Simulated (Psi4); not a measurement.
# HO2 (hydroperoxy) at 6 levels

Wanted: a comparison of 6 runs (UPBE/3-21G, UB3LYP/6-31G*, UBHandH/cc-pVDZ-DK, UCAM-B3LYP/def2-SVP, UO3LYP-D4/may-cc-pVTZ) of HO2 (hydroperoxy). 

The calculation is run with Psi4 1.11.

3 further runs of the same task are left out: 1 that didn't finish, 2 set aside as unsound or not needed.

## 1. The system as given

HO2 has 3 atoms, charge 0, and is taken as a doublet. SMILES: `[O]O`. Geometry: relaxed at GFN2-xTB.

Bond lengths: O1–O2 1.302 Å, O2–H3 0.983 Å. Angles: O1–O2–H3 108.4°.

## 2. Energy and gradient at UPBE/3-21G (run 1)

The input, ho2.xyz:

```xyz
3
HO2
O     -0.366460     0.947510    -0.094170
O     -0.239810    -0.346560    -0.168450
H      0.606270    -0.600950     0.262620
```

The input, run_ase.py:

```python
import numpy as np
from ase.calculators.psi4 import Psi4
from ase.io import read

a = read('ho2.xyz')
calc = Psi4(atoms=a, method='pbe', basis='3-21G', memory='1600MB', num_threads=1, charge=0, multiplicity=2, label='psi4-calc', reference='uks')
calc.psi4.set_options({'puream': True, 'e_convergence': 1e-09, 'd_convergence': 1e-08, 'scf_type': 'pk', 'dft_radial_points': 99, 'dft_spherical_points': 590, 'maxiter': 200})
a.calc = calc

forces = a.get_forces()
print(f'energy: {a.get_potential_energy():.6f} eV')
print('forces / eV A^-1')
print(np.round(forces, 5))
```

On the command line:

```sh
$ python run_ase.py
```

psi4-calc.dat:

```text
[...]
  Running in c1 symmetry.
[...]
  Nuclear repulsion =   32.582963967760712
[...]
  Multiplicity = 2
[...]
  Nalpha       = 9
  Nbeta        = 8
[...]
    Number of basis functions: 20
[...]
   @UKS iter   1:  -149.86751618158078   -1.95777e-01   1.49888e-02 DIIS/ADIIS
[...]
   @UKS iter  10:  -149.90486840720612   -5.96856e-13   4.66566e-09 DIIS
[...]
   @S^2 Observed:                7.508132871E-01
[...]
    Orbital Energies [Eh]
    ---------------------
    Alpha Occupied:
       1A    -18.771677     2A    -18.703611     3A     -1.117083
       4A     -0.767119     5A     -0.483196     6A     -0.407250
       7A     -0.388107     8A     -0.200451     9A     -0.192861
    Alpha Virtual:
      10A      0.033720    11A      0.120429    12A      0.842650
      13A      1.239980    14A      1.284345    15A      1.357639
      16A      1.399232    17A      1.519039    18A      1.571689
      19A      2.331201    20A      2.785442
    Beta Occupied:
[...]
  @UKS Final Energy:  -149.90486840720612
   => Energetics <=
    Nuclear Repulsion Energy =             32.5829639677607119
    One-Electron Energy =                -270.9549913257662865
    Two-Electron Energy =                 105.7378758858016283
    DFT Exchange-Correlation Energy =     -17.2707169350021807
    Empirical Dispersion Energy =           0.0000000000000000
    VV10 Nonlocal Energy =                  0.0000000000000000
    Total Energy =                       -149.9048684072061235
[...]
 Multipole Moments:
 ------------------------------------------------------------------------------------
     Multipole            Electronic (a.u.)      Nuclear  (a.u.)        Total (a.u.)
 ------------------------------------------------------------------------------------
 L = 1.  Multiply by 2.5417464519 to convert [e a0] to [Debye]
 Dipole X            :         -0.1214882            0.8262340            0.7047457
 Dipole Y            :          0.2994564           -0.8189838           -0.5195274
 Dipole Z            :         -0.0328393            0.3579025            0.3250632
 Magnitude           :                                                    0.9339386
[...]
  -Total Gradient:
     Atom            X                  Y                   Z
    ------   -----------------  -----------------  -----------------
       1        0.010849501662    -0.119227473222    -0.007288305938
       2        0.020859950856     0.110944290400     0.023582221812
       3       -0.031710341112     0.008283872119    -0.016294321954
[...]
```

The script printed:

```text
energy: -4079.119241 eV
forces / eV A^-1
[[-0.5579   6.13092  0.37478]
 [-1.07266 -5.70498 -1.21265]
 [ 1.63061 -0.42597  0.83789]]
```

Wall time 8.1 s (1 thread of Intel Xeon Platinum 8259CL at 2.50GHz (Skylake/Cascade Lake), shared host); peak memory 0.3 GiB.

## 3. Energy and gradient at UB3LYP/6-31G(d) (Cartesian functions) (run 2)

The input, input.inp:

```
memory 1600 mb

molecule {
  0 2
  O
  O 1 1.302373
  H 2 0.98305 1 108.4099
  symmetry c1
}

set basis 6-31G*
set reference uks
set puream false
set e_convergence 1e-09
set d_convergence 1e-08
set scf_type pk
set dft_radial_points 99
set dft_spherical_points 590
set maxiter 200

e_tot, wfn = gradient('b3lyp', return_wfn=True)
oeprop(wfn, 'DIPOLE', 'MULLIKEN_CHARGES', 'QUADRUPOLE', title='B3LYP')
print_variables()
```

On the command line:

```sh
$ psi4 input.inp input.out -n 1
```

input.out:

```text
[...]
  Running in c1 symmetry.
[...]
  Nuclear repulsion =   32.582958924164600
[...]
  Multiplicity = 2
[...]
  Nalpha       = 9
  Nbeta        = 8
[...]
    Number of basis functions: 32
[...]
   @UKS iter   1:  -150.84761830125785   -3.17508e-01   1.05201e-02 DIIS/ADIIS
[...]
   @UKS iter  12:  -150.89826097721030   -6.25278e-13   5.12966e-09 DIIS
[...]
   @S^2 Observed:                7.526546498E-01
[...]
    Orbital Energies [Eh]
    ---------------------
    Alpha Occupied:
       1A    -19.274927     2A    -19.228257     3A     -1.209266
       4A     -0.867741     5A     -0.565138     6A     -0.496140
       7A     -0.478623     8A     -0.291608     9A     -0.286761
    Alpha Virtual:
      10A      0.040143    11A      0.144482    12A      0.723312
      13A      0.732956    14A      0.802189    15A      0.804221
      16A      0.900716    17A      0.916957    18A      0.946317
      19A      1.066880    20A      1.299481    21A      1.477006
      22A      1.512868    23A      1.566738    24A      1.761432
      25A      1.885601    26A      2.206177    27A      2.406399
[...]
  @UKS Final Energy:  -150.89826097721030
   => Energetics <=
    Nuclear Repulsion Energy =             32.5829589241646005
    One-Electron Energy =                -271.9560426634161558
    Two-Electron Energy =                 102.5762865299049764
    DFT Exchange-Correlation Energy =     -14.1014637678637200
    Empirical Dispersion Energy =           0.0000000000000000
    VV10 Nonlocal Energy =                  0.0000000000000000
    Total Energy =                       -150.8982609772103274
[...]
  -Total Gradient:
     Atom            X                  Y                   Z
    ------   -----------------  -----------------  -----------------
       1       -0.004020022563    -0.022779420187    -0.000000000000
       2        0.008596293279     0.026868599447    -0.000000000000
       3       -0.004576758930    -0.004088852921     0.000000000000
[...]
 Multipole Moments:
 ------------------------------------------------------------------------------------
     Multipole            Electronic (a.u.)      Nuclear  (a.u.)        Total (a.u.)
 ------------------------------------------------------------------------------------
 L = 1.  Multiply by 2.5417464519 to convert [e a0] to [Debye]
 Dipole X            :         -0.1529723            0.8474339            0.6944616
 Dipole Y            :          0.2899029           -0.8736976           -0.5837947
 Dipole Z            :          0.0000000            0.0000000            0.0000000
 Magnitude           :                                                    0.9072448
 L = 2.  Multiply by 1.3450342976 to convert [e a0^2] to [Debye ang]
 Quadrupole XX       :        -10.0942353            2.9663221           -7.1279131
 Quadrupole XY       :          1.7321036           -3.0582546           -1.3261511
[...]
  Mulliken Charges: (a.u.)
   Center  Symbol    Alpha    Beta     Spin     Total
       1     O     4.44727  3.71338  0.73388 -0.16065
       2     O     4.27117  3.99239  0.27879 -0.26356
       3     H     0.28156  0.29423 -0.01267  0.42421
   Total alpha =  9.00000, Total beta =  8.00000, Total charge =  0.00000
  Variable Map:
  ----------------------------------------------------------------------------
  "CURRENT ENERGY"              =>    -150.898260977210
  "CURRENT REFERENCE ENERGY"    =>    -150.898260977210
  "DD SOLVATION ENERGY"         =>       0.000000000000
[...]
```

Run time: 12 s. Hardware: 1 thread of Intel Xeon Platinum 8259CL at 2.50GHz (Skylake/Cascade Lake), shared host; peak memory 0.36 GiB.

Runs 3 to 5 aren't shown in full; the table further down has their settings and results.

## 4. The energy at UO3LYP-D4/may-cc-pVTZ (density fitting) (run 6)

The input, calc.inp:

```
memory 1600 MB

molecule mol {
  0 2
  O     -0.366460     0.947510    -0.094170
  O     -0.239810    -0.346560    -0.168450
  H      0.606270    -0.600950     0.262620
  no_reorient
  no_com
}

set reference uks
set scf_type mem_df
set damping_percentage 40
set scf_initial_accelerator none
set maxiter 80

E, wfn = energy("o3lyp-d4/may-cc-pVTZ", return_wfn=True)
```

On the command line:

```sh
$ psi4 calc.inp calc.out -n 1
```

calc.out:

```text
[...]
  Running in c1 symmetry.
[...]
  Nuclear repulsion =   32.582963967760712
[...]
  Multiplicity = 2
[...]
  Nalpha       = 9
  Nbeta        = 8
[...]
    Number of basis functions: 82
[...]
   @DF-UKS iter   1:  -150.86307707809866   -3.11159e-01   4.94581e-03 DIIS
[...]
   @DF-UKS iter  35:  -150.92568361516427    8.53502e-07   7.12111e-08 DIIS/DAMP=40%
[...]
   @S^2 Observed:                7.538895430E-01
[...]
    Orbital Energies [Eh]
    ---------------------
    Alpha Occupied:
       1A    -19.107534     2A    -19.057516     3A     -1.190718
       4A     -0.853321     5A     -0.556866     6A     -0.484373
       7A     -0.473663     8A     -0.283025     9A     -0.279992
    Alpha Virtual:
      10A     -0.018445    11A      0.035253    12A      0.067140
      13A      0.069625    14A      0.114680    15A      0.123005
      16A      0.126974    17A      0.127637    18A      0.164221
      19A      0.286940    20A      0.468393    21A      0.607225
      22A      0.641362    23A      0.659837    24A      0.709818
      25A      0.726339    26A      0.767035    27A      0.767852
[...]
  @DF-UKS Final Energy:  -150.92568361516427
   => Energetics <=
    Nuclear Repulsion Energy =             32.5829639677607119
    One-Electron Energy =                -271.9186182210077050
    Two-Electron Energy =                 103.8638026048423626
    DFT Exchange-Correlation Energy =     -15.4533362137985346
    Empirical Dispersion Energy =          -0.0004957529611248
    VV10 Nonlocal Energy =                  0.0000000000000000
    Total Energy =                       -150.9256836151642744
[...]
 Multipole Moments:
 ------------------------------------------------------------------------------------
     Multipole            Electronic (a.u.)      Nuclear  (a.u.)        Total (a.u.)
 ------------------------------------------------------------------------------------
 L = 1.  Multiply by 2.5417464519 to convert [e a0] to [Debye]
 Dipole X            :          8.6561098           -8.0197898            0.6363200
 Dipole Y            :         -8.5268019            7.9494164           -0.5773855
 Dipole Z            :          3.7554921           -3.4739591            0.2815330
 Magnitude           :                                                    0.9041780
[...]
```

It took 18 s on 1 thread of Intel Xeon Platinum 8259CL at 2.50GHz (Skylake/Cascade Lake), shared host; peak memory 0.35 GiB.

## 5. All runs side by side

```csv
run,level,Cartesian functions,integrals,energy (Eh),dipole moment (D),HOMO energy (eV),LUMO energy (eV),wall time
1,UPBE/3-21G,no,pk,-149.904868,2.37,-4.80,-3.41,8.1 s
2,UB3LYP/6-31G* (Cartesian functions),yes,pk,-150.898261,2.31,-7.29,-2.91,12 s
3,UBHandH/cc-pVDZ-DK (density fitting),no,df,-150.013654,2.29,-9.29,-0.76,5.7 s
4,"UBHandH/cc-pVDZ-DK (sfX2C, density fitting)",no,df,-150.126163,2.29,–,–,26 s
5,UCAM-B3LYP/def2-SVP,no,pk,-150.737212,2.34,-9.19,-1.22,12 s
6,UO3LYP-D4/may-cc-pVTZ (density fitting),no,mem_df,-150.925684,2.30,-6.99,-3.88,18 s
```

## 6. Results

| quantity | value |
| --- | --- |
| run 6: total energy | -150.92568 Eh |
| run 6: dipole moment | 2.30 D |
| run 6: HOMO energy (highest over α and β) | -6.99 eV |
| run 6: LUMO energy (lowest over α and β) | -3.88 eV |
| run 6: dispersion energy | -1.30 kJ/mol |
| run 6: ⟨S²⟩ | 0.754 |

What this shows: The dipole moment (its size) runs from 2.29 D (UBHandH/cc-pVDZ-DK) to 2.37 D (UPBE/3-21G). The two ends differ in method and basis and Hamiltonian. Totals of different functionals can't be ranked against each other. In run 3 relativity is left out where basis or elements ask for it. All runs together took 82 s, the longest 26 s.
